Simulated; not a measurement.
A nudged elastic band was laid between two geometries of AlH6N (8 atoms, charge 0, multiplicity 1).

Level of theory: RKS B3LYP-D4/cc-pVDZ.

```json
{
 "movable images": "5",
 "climbing image": "yes",
 "spring": "5.0 eV/Å²",
 "optimiser": "quadratic models (default)",
 "start path": "through a guess of the saddle point",
 "force threshold": "0.05 eV/Å",
 "iteration limit": "60",
 "end points": "relaxed"
}
```

Image 0:

```xyz
8
Properties=species:S:1:pos:R:3
Al 0.022 -0.021 0.158
H 0.100 0.814 1.526
H 1.347 -0.092 -0.746
H -1.396 -0.092 -0.591
N 0.068 -1.972 0.960
H -0.191 -2.679 0.265
H 0.998 -2.224 1.306
H -0.579 -2.080 1.746
```

Image 6:

```xyz
8
Properties=species:S:1:pos:R:3
Al 0.148 -0.571 -0.918
H -0.380 -0.631 3.581
H 1.515 0.132 -1.304
H -1.252 -0.279 -1.602
N 0.186 -1.782 0.404
H -0.610 -2.331 0.720
H 1.023 -2.086 0.896
H -0.261 -0.798 2.845
```

(1) Which bonds break or form, and what moves?

(2) What energy profile does the band end with?

(3) What is the geometry of the highest image?

Results:

(1) Bonds broken: Al1–H2, N5–H8. Bonds formed: H2–H8. AlH6N becomes AlH4N + H2.

(2) The run converged. The highest image is number 2 of 0 to 6, 32.8 kcal/mol above the first end and 19.3 kcal/mol above the last; the last end lies 13.4 kcal/mol above the first. Neighbouring images differ by up to 1.4 eV, so the band resolves the path poorly. A vibrational analysis at the climbing image gives one clearly imaginary mode, 1225i cm⁻¹: a first-order saddle point. The orbitals stay closed-shell, which can raise the energy where a bond breaks towards radicals; this wasn't checked here.

| image | path coordinate (Å) | energy (kcal/mol) | Al1–H2 (Å) | N5–H8 (Å) | H2–H8 (Å) |
| --- | --- | --- | --- | --- | --- |
| 0 | 0.00 | 0.0 | 1.61 | 1.02 | 2.98 |
| 1 | 1.16 | 1.5 | 1.61 | 1.02 | 2.44 |
| 2 | 2.33 | 32.8 | 1.86 | 1.43 | 1.00 |
| 3 | 3.27 | 15.9 | 2.54 | 2.39 | 0.77 |
| 4 | 4.20 | 14.0 | 3.43 | 2.84 | 0.76 |
| 5 | 5.14 | 13.7 | 4.02 | 2.72 | 0.76 |
| 6 | 6.08 | 13.4 | 4.53 | 2.67 | 0.76 |

(3) 
```xyz
8
Properties=species:S:1:pos:R:3
Al 0.024 -0.347 -0.067
H -0.248 0.063 1.722
H 1.416 0.289 -0.486
H -1.359 -0.105 -0.810
N 0.158 -2.051 0.833
H -0.574 -2.760 0.775
H 1.057 -2.510 0.983
H -0.106 -0.926 1.671
```

The run took 2.4 min on 1 thread of Arm Neoverse V1, with other jobs on the host, peak memory 0.11 GiB.
